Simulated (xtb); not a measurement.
xtb input (GFN2-xTB):

```bash
xtb mol.xyz --gfn 2 --sp --chrg 1 --uhf 0
```
mol.xyz:
```
1

Tl     0.00000000     0.00000000     0.00000000
```

End of the output:

```
         :::::::::::::::::::::::::::::::::::::::::::::::::::::
         ::                     SUMMARY                     ::
         :::::::::::::::::::::::::::::::::::::::::::::::::::::
         :: total energy              -1.221813976263 Eh    ::
         :: gradient norm              0.000000000000 Eh/a0 ::
         :: HOMO-LUMO gap             17.650178000341 eV    ::
         ::.................................................::
         :: SCC energy                -1.221813976263 Eh    ::
         :: -> isotropic ES            0.051133576255 Eh    ::
         :: -> anisotropic ES          0.000000000000 Eh    ::
         :: -> anisotropic XC          0.000000000000 Eh    ::
         :: -> dispersion              0.000000000000 Eh    ::
         :: repulsion energy           0.000000000000 Eh    ::
         :: add. restraining           0.000000000000 Eh    ::
         :: total charge               1.000000000000 e     ::
         :::::::::::::::::::::::::::::::::::::::::::::::::::::
Note: The following floating-point exceptions are signalling: IEEE_DENORMAL
normal termination of xtb

           -------------------------------------------------
          |                Property Printout                |
           -------------------------------------------------

    * Orbital Energies and Occupations

         #    Occupation            Energy/Eh            Energy/eV
      -------------------------------------------------------------
         1        2.0000           -0.9059349             -24.6517 (HOMO)
         2                         -0.2573028              -7.0016 (LUMO)
         3                         -0.2573028              -7.0016
         4                         -0.2573028              -7.0016
      -------------------------------------------------------------
                  HL-Gap            0.6486321 Eh           17.6502 eV
             Fermi-level           -0.5816188 Eh          -15.8267 eV

     #   Z          covCN         q      C6AA      α(0)
     1  81 Tl       0.000     1.000   757.593    72.886

 Mol. C6AA /au·bohr⁶  :        757.592537
 Mol. C8AA /au·bohr⁸  :     138198.060797
 Mol. α(0) /au        :         72.886004

Wiberg/Mayer (AO) data.
largest (>0.10) Wiberg bond orders for each atom

 ---------------------------------------------------------------------------
     #   Z sym  total        # sym  WBO       # sym  WBO       # sym  WBO
 ---------------------------------------------------------------------------
     1  81 Tl   0.000
 ---------------------------------------------------------------------------

molecular dipole:
                 x           y           z       tot (Debye)
 q only:        0.000       0.000       0.000
   full:        0.000       0.000       0.000       0.000
molecular quadrupole (traceless):
                xx          xy          yy          xz          yz          zz
 q only:        0.000       0.000       0.000       0.000       0.000       0.000
  q+dip:        0.000       0.000       0.000       0.000       0.000       0.000
   full:        0.000       0.000       0.000       0.000       0.000       0.000

           -------------------------------------------------
          | TOTAL ENERGY               -1.221813976263 Eh   |
          | GRADIENT NORM               0.000000000000 Eh/α |
          | HOMO-LUMO GAP              17.650178000341 eV   |
           -------------------------------------------------

------------------------------------------------------------------------
------------------------------------------------------------------------
 total:
 SCF:
```
